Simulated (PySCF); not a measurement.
## Two probes of the same atoms: core binding energy and nuclear shielding

Compound: C₄H₇O (charge -1).
Numbering: `[CH3:1]/[CH:2]=[C:3](/[CH3:4])[O-:5]`

Binding energies: PySCF, delta-SCF UKS SCAN, pcX-2 on the ionised atom, pcseg-1 elsewhere, spin-free X2C. Shieldings: GIAO KT2/pcSseg-2, non-relativistic, same geometry.

```
atom  C 1s (eV)
  C1     285.39
  C2     283.26
  C3     285.63
  C4     285.46
```

Task: What are the absolute isotropic shieldings of these atoms?

Result: 
```csv
atom,environment,C 1s (eV),isotropic shielding (ppm)
C2,carbon bonded to 2 C and H,283.26,120.2
C1,allylic carbon,285.39,167.8
C4,allylic carbon,285.46,154.5
C3,vinylic carbon bearing oxygen,285.63,18.4
```

Task: Among the listed atoms, is the one with the highest binding energy also the least shielded?

Result: Yes: C3 has both (285.63 eV, 18.4 ppm).

By binding energy: C2 < C1 < C4 < C3. By shielding: C3 < C2 < C4 < C1.

The unrestricted hole states depart most from a pure doublet (⟨S²⟩ = 0.75; over 0.85 named) for C 1s of C3 (0.94), which makes this value less certain. The species carries charge -1, so core ionisation leaves a neutral species. The basis sets have no added diffuse functions. Geometry: PBE0-D3(BJ)/def2-SVP; no solvent, vibrations or thermal averaging.

Run times: of two timed runs behind this (inputs of 12 atoms), the shorter took 32 s of wall time and the longer 40 s, on one thread (processor not recorded). Among them: KT2/pcSseg-2 NMR shielding, 40 s.
